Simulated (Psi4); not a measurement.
# SiH2Cl2 (SiCl2H2): PBE/aug-cc-pVDZ

Aim: the energy change on altering one bond length of SiH2Cl2 (SiCl2H2) at PBE/aug-cc-pVDZ, from 2 runs. 

The calculation is run with Psi4 1.11.

7 further runs of the same task are left out: 6 that didn't finish, 1 set aside as unsound or not needed.

### 1 The structure to begin with

SiH2Cl2 has 5 atoms, charge 0, and is taken as a singlet. SMILES: `[H][Si]([H])(Cl)Cl`. Geometry: relaxed at GFN2-xTB.

Bond lengths: Si1–Cl2 2.009 Å, Si1–Cl3 2.010 Å, Si1–H4 1.455 Å, Si1–H5 1.455 Å. Angles: Cl2–Si1–Cl3 109.6°, Cl2–Si1–H4 108.7°, Cl2–Si1–H5 108.7°, Cl3–Si1–H4 108.7°, Cl3–Si1–H5 108.7°, H4–Si1–H5 112.4°.

### 2 A single-point energy at PBE/aug-cc-pVDZ

Contents of calc.dat:

```
memory 1600 MB

molecule mol {
  0 1
  Si    -0.21620357     0.00018897    -0.15136706
  Cl    -0.20203062    -0.03958976     3.64560295
  Cl     3.35626698     0.02785456    -1.43929101
  H     -1.47598949     2.29015909    -1.00350126
  H     -1.46202441    -2.27859397    -1.05144362
  units au
  symmetry c1
}

set {
  basis                aug-cc-pVDZ
  reference            rks
  puream               true
  e_convergence        1e-09
  d_convergence        1e-08
  scf_type             pk
  dft_radial_points    99
  dft_spherical_points 590
}

energy_value, wavefunction = energy('pbe', return_wfn=True)
oeprop(wavefunction, 'DIPOLE', 'WIBERG_LOWDIN_INDICES', 'MULLIKEN_CHARGES', title='PBE')
```

Run with:

```bash
$ psi4 -i calc.dat -o calc.out -n 1
```

calc.out:

```text
Psi4 1.11 release

   => Loading Basis Set <=

    Name: AUG-CC-PVDZ
    Role: ORBITAL
    Keyword: BASIS

         ---------------------------------------------------------
                                   SCF
                              RKS Reference
                        1 Threads,   1525 MiB Core
         ---------------------------------------------------------

  ==> Geometry <==

    Molecular point group: c1
    Full point group: C1

    Geometry (in Bohr), charge = 0, multiplicity = 1:

       Center              X                  Y                   Z               Mass
    ------------   -----------------  -----------------  -----------------  -----------------
         SI          -1.229813351333     0.004125955416    -0.860325203631    27.976926534650
         CL          -1.215640401333    -0.035652774584     2.936644806369    34.968852682000
         CL           2.342657198667     0.031791545416    -2.148249153631    34.968852682000
         H           -2.489599271333     2.294096075416    -1.712459403631     1.007825032230
         H           -2.475634191333    -2.274656984584    -1.760401763631     1.007825032230

  Running in c1 symmetry.

  Rotational constants: A =      0.48114  B =      0.08800  C =      0.07638 [cm^-1]
  Rotational constants: A =  14424.29858  B =   2638.28741  C =   2289.88368 [MHz]
  Nuclear repulsion =  195.016513954006626

  Charge       = 0
  Multiplicity = 1
  Electrons    = 50
  Nalpha       = 25
  Nbeta        = 25

  ==> Algorithm <==

  SCF Algorithm Type is PK.
  DIIS enabled.
  MOM disabled.
  Fractional occupation disabled.
  Guess Type is SAD.
  Energy threshold   = 1.00e-09
  Density threshold  = 1.00e-08
  Integral threshold = 1.00e-12

  ==> Primary Basis <==

  Basis Set: AUG-CC-PVDZ
    Blend: AUG-CC-PVDZ
    Number of shells: 43
    Number of basis functions: 99
    Number of Cartesian functions: 105
    Spherical Harmonics?: true
    Max angular momentum: 2

  ==> DFT Potential <==

   => LibXC <=

    Version 7.1.2

   => Composite Functional: PBE <=

    PBE GGA Exchange-Correlation Functional

    Deriv               =              1
    GGA                 =           TRUE
    Meta                =          FALSE

    Exchange Hybrid     =          FALSE
    MP2 Hybrid          =          FALSE

   => Exchange Functionals <=

    1.0000     XC_GGA_X_PBE

   => Correlation Functionals <=

    1.0000     XC_GGA_C_PBE

   => LibXC Density Thresholds  <==

    XC_GGA_C_PBE:  1.00E-12
    XC_GGA_X_PBE:  1.00E-15

   => Molecular Quadrature <=

    Radial Scheme          =       TREUTLER
    Pruning Scheme         =           NONE
    Nuclear Scheme         =       TREUTLER

    Blocking Scheme        =         OCTREE
    BS radius alpha        =              1
    Pruning alpha          =              1
    Radial Points          =             99
    Spherical Points       =            590
    Total Points           =         282643
    Total Blocks           =           2173
    Max Points             =            256
    Max Functions          =             99
    Weights Tolerance      =       1.00E-15

  ==> Integral Setup <==

  Using in-core PK algorithm.
   Calculation information:
      Number of atoms:                   5
      Number of AO shells:              43
      Number of primitives:            173
      Number of atomic orbitals:       105
      Number of basis functions:        99

      Integral cutoff                 1.00e-12
      Number of threads:                 1

  Performing in-core PK
  Using 24507450 doubles for integral storage.
  We computed 445696 shell quartets total.
  Whereas there are 447931 unique shell quartets.

  ==> DiskJK: Disk-Based J/K Matrices <==

    J tasked:                  Yes
    K tasked:                   No
    wK tasked:                  No
    Memory [MiB]:              732
    Schwarz Cutoff:          1E-12

  Cached 50.0% of DFT collocation blocks in 0.373 [GiB].

  Minimum eigenvalue in the overlap matrix is 5.3538955491E-04.
  Reciprocal condition number of the overlap matrix is 7.1693132333E-05.
    Using symmetric orthogonalization.

  ==> Pre-Iterations <==

  SCF Guess: Superposition of Atomic Densities via on-the-fly atomic UHF (no occupation information).

   -------------------------
    Irrep   Nso     Nmo
   -------------------------
     A         99      99
   -------------------------
    Total      99      99
   -------------------------

  ==> Iterations <==

                        Total Energy        Delta E     RMS |[F,P]|

   @RKS iter SAD: -1210.62690649636465   -1.21063e+03   0.00000e+00
   @RKS iter   1: -1210.57156760279850    5.53389e-02   3.57474e-03 DIIS/ADIIS
   @RKS iter   2: -1210.56084994969956    1.07177e-02   3.86991e-03 DIIS/ADIIS
   @RKS iter   3: -1210.65436652093990   -9.35166e-02   7.63841e-04 DIIS/ADIIS
   @RKS iter   4: -1210.65761221133721   -3.24569e-03   1.86925e-04 DIIS/ADIIS
   @RKS iter   5: -1210.65781686028595   -2.04649e-04   3.62721e-05 DIIS
   @RKS iter   6: -1210.65782680448888   -9.94420e-06   1.00648e-05 DIIS
   @RKS iter   7: -1210.65782747610979   -6.71621e-07   1.54561e-06 DIIS
   @RKS iter   8: -1210.65782749167465   -1.55649e-08   1.59604e-07 DIIS
   @RKS iter   9: -1210.65782749187451   -1.99861e-10   1.67708e-08 DIIS
   @RKS iter  10: -1210.65782749187792   -3.41061e-12   5.79619e-09 DIIS
  Energy and wave function converged.

  ==> Post-Iterations <==

   Electrons on quadrature grid:
      Ntotal   =   50.0000003636 ; deviation = 3.636e-07

    Orbital Energies [Eh]
    ---------------------

    Doubly Occupied:

       1A   -100.690056     2A   -100.690055     3A    -65.505230
       4A     -9.192140     5A     -9.192127     6A     -7.013805
       7A     -7.013799     8A     -7.006917     9A     -7.006910
      10A     -7.006521    11A     -7.006515    12A     -5.131948
      13A     -3.545983    14A     -3.543588    15A     -3.540401
      16A     -0.791953    17A     -0.765489    18A     -0.508525
      19A     -0.386234    20A     -0.379821    21A     -0.375537
      22A     -0.312283    23A     -0.307335    24A     -0.296906
      25A     -0.284390

    Virtual:

      26A     -0.034663    27A     -0.031791    28A     -0.018209
      29A      0.012071    30A      0.021816    31A      0.027448
      32A      0.029409    33A      0.036536    34A      0.061242
      35A      0.068277    36A      0.074575    37A      0.079347
      38A      0.090682    39A      0.106694    40A      0.108067
      41A      0.121574    42A      0.133303    43A      0.135474
      44A      0.161444    45A      0.185549    46A      0.189888
      47A      0.200628    48A      0.216800    49A      0.244909
      50A      0.265711    51A      0.293485    52A      0.302150
      53A      0.306297    54A      0.318764    55A      0.354692
      56A      0.361687    57A      0.387008    58A      0.401462
      59A      0.412024    60A      0.414722    61A      0.417582
      62A      0.442331    63A      0.461243    64A      0.475253
      65A      0.513404    66A      0.542378    67A      0.566805
      68A      0.576795    69A      0.608533    70A      0.642489
      71A      0.719371    72A      0.726803    73A      0.738970
      74A      0.764278    75A      0.802063    76A      0.839743
      77A      0.848565    78A      0.872840    79A      0.906176
      80A      1.003756    81A      1.050274    82A      1.113755
      83A      1.120408    84A      1.131240    85A      1.150017
      86A      1.158626    87A      1.180895    88A      1.197513
      89A      1.210388    90A      1.213185    91A      1.253270
      92A      1.451794    93A      1.469605    94A      1.527080
      95A      1.635977    96A      1.669363    97A      1.749913
      98A      1.887094    99A      1.996916

    Final Occupation by Irrep:
              A
    DOCC [    25 ]
    NA   [    25 ]
    NB   [    25 ]

  @RKS Final Energy: -1210.65782749187792

   => Energetics <=

    Nuclear Repulsion Energy =            195.0165139540066264
    One-Electron Energy =               -2061.3979811010722187
    Two-Electron Energy =                 733.4097578503558452
    DFT Exchange-Correlation Energy =     -77.6861181951680635
    Empirical Dispersion Energy =           0.0000000000000000
    VV10 Nonlocal Energy =                  0.0000000000000000
    Total Energy =                      -1210.6578274918779243

Computation Completed

Properties will be evaluated at   0.000000,   0.000000,   0.000000 [a0]

Properties computed using the SCF density matrix

 Multipole Moments:

 ------------------------------------------------------------------------------------
     Multipole            Electronic (a.u.)      Nuclear  (a.u.)        Total (a.u.)
 ------------------------------------------------------------------------------------

 L = 1.  Multiply by 2.5417464519 to convert [e a0] to [Debye]
 Dipole X            :          2.6666015           -3.0233348           -0.3567334
 Dipole Y            :         -0.0108078            0.0115616            0.0007538
 Dipole Z            :          1.8653071           -2.1146879           -0.2493808
 Magnitude           :                                                    0.4352586

 ------------------------------------------------------------------------------------

	total time  =         67 seconds =       1.12 minutes

Properties will be evaluated at   0.000000,   0.000000,   0.000000 [a0]

Properties computed using the PBE density matrix

 Multipole Moments:

 ------------------------------------------------------------------------------------
     Multipole            Electronic (a.u.)      Nuclear  (a.u.)        Total (a.u.)
 ------------------------------------------------------------------------------------

 L = 1.  Multiply by 2.5417464519 to convert [e a0] to [Debye]
 Dipole X            :          2.6666015           -3.0233348           -0.3567334
 Dipole Y            :         -0.0108078            0.0115616            0.0007538
 Dipole Z            :          1.8653071           -2.1146879           -0.2493808
 Magnitude           :                                                    0.4352586

 ------------------------------------------------------------------------------------
  Mulliken Charges: (a.u.)
   Center  Symbol    Alpha    Beta     Spin     Total
       1    SI     7.04460  7.04460  0.00000 -0.08920
       2    CL     8.63705  8.63705  0.00000 -0.27411
       3    CL     8.63712  8.63712  0.00000 -0.27425
       4     H     0.34065  0.34065  0.00000  0.31869
       5     H     0.34057  0.34057  0.00000  0.31886

   Total alpha = 25.00000, Total beta = 25.00000, Total charge =  0.00000

  Wiberg Bond Indices using Orthogonal Lowdin Orbitals:

  Irrep: 1 Size: 5 x 5

                 1                   2                   3                   4                   5

    1     0.00000000000000     1.96945407563111     1.96909840265684     0.97068674460196     0.97083273318741
    2     1.96945407563111     0.00000000000000     0.18799320657002     0.14308291303538     0.14313308608698
    3     1.96909840265684     0.18799320657002     0.00000000000000     0.14314659068376     0.14292270185656
    4     0.97068674460196     0.14308291303538     0.14314659068376     0.00000000000000     0.12786561822978
    5     0.97083273318741     0.14313308608698     0.14292270185656     0.12786561822978     0.00000000000000

  Atomic Valences:

 #  #
 Irrep: 1
      1:    5.880071956077312
      2:    2.443663281323482
      3:    2.443160901767189
      4:    1.384781866550869
      5:    1.384754139360720

    Psi4 run time: 0:01:06.95
```

It took 70 s on 1 thread of Intel Xeon at 2.50GHz (Skylake/Cascade Lake), shared host; peak memory 0.87 GiB.

[end of part 1 of 2]
